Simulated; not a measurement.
## What a trial cell of Si₂N₃ relaxes into

The calculation used an electronic-structure code, DFT PBE, scalar-relativistic, plane waves, PAW. Cutoff 420 eV, Γ-centred k mesh, Gaussian smearing, no spin polarisation in the final step.

Si₂N₃ was placed on the A-type sesquioxide structure type (P-3m1, No. 164), with Si in place of La, N in place of O, at a guessed volume.

```yaml
crystal:
  lattice:
    - [3.33111, 0.00000, 0.00000]
    - [-1.66556, 2.88483, 0.00000]
    - [0.00000, 0.00000, 5.18267]
  atoms:
    - { symbol: Si, position: [0.33333, 0.66667, 0.24500] }
    - { symbol: Si, position: [0.66667, 0.33333, 0.75500] }
    - { symbol: N, position: [0.00000, 0.00000, 0.00000] }
    - { symbol: N, position: [0.33333, 0.66667, 0.64500] }
    - { symbol: N, position: [0.66667, 0.33333, 0.35500] }
```

Steps on the 6×6×4 mesh (5 atoms). 11 of 16 steps are shown, and the free energy counts from the last. Trial steps that were taken back and renewals of the plane-wave basis can be among the rows.

```csv
step,ΔF (meV/atom),V (Å³/atom),P (GPa),largest force component (eV/Å)
1,790.4,9.96,-26.73,2.244
2,571.0,9.47,-19.61,2.038
4,223.7,7.98,22.88,3.307
5,98.9,8.11,21.71,1.988
6,33.9,8.74,-1.81,0.098
8,29.8,8.78,-0.09,0.034
9,6.9,8.78,2.12,0.029
11,2.3,9.08,-0.44,0.243
12,1.9,9.03,0.36,0.011
15,0.2,9.14,0.05,0.003
16,0.0,9.14,0.06,0.003
```

A final relaxation ran on a 18×18×6 mesh. The relaxed crystal, P-3m1 (No. 164):

```
Si N
1.0
     2.83248    0.00000    0.00000
    -1.41624    2.45300    0.00000
     0.00000    0.00000    6.57324
Si N
2 3
Cartesian
  0.0000 1.6353 1.3397
  1.4162 0.8177 5.2335
  0.0000 0.0000 0.0000
  0.0000 1.6353 4.5447
  1.4162 0.8177 2.0286
```

* Volume per atom: 9.1 Å³
* Density: 3.6 g/cm³
* Energy over the elements: -0.19 eV/atom
* Gap on the 18×18×6 mesh: 0 eV (a metal)

Formation energies are uncorrected and refer to the elements' standard structures at the same level (N₂ as a molecule).

The final run used a 18×18×6 mesh on its 5-atom cell and 0.10 eV smearing. The k mesh leaves about 4 meV/atom of noise in metals. No dispersion correction is applied, so the spacing between layers, chains or molecules is poorly fixed, and with it the volume and density.

A later test with randomly moved atoms lowered the energy by 220 meV/atom on a coarse mesh, so it isn't stable against such moves and is likely a saddle point held by symmetry.

Cost: 5 runs of about 9 core-minutes in all, on Intel Xeon Platinum 8375C (Ice Lake) (shared hosts).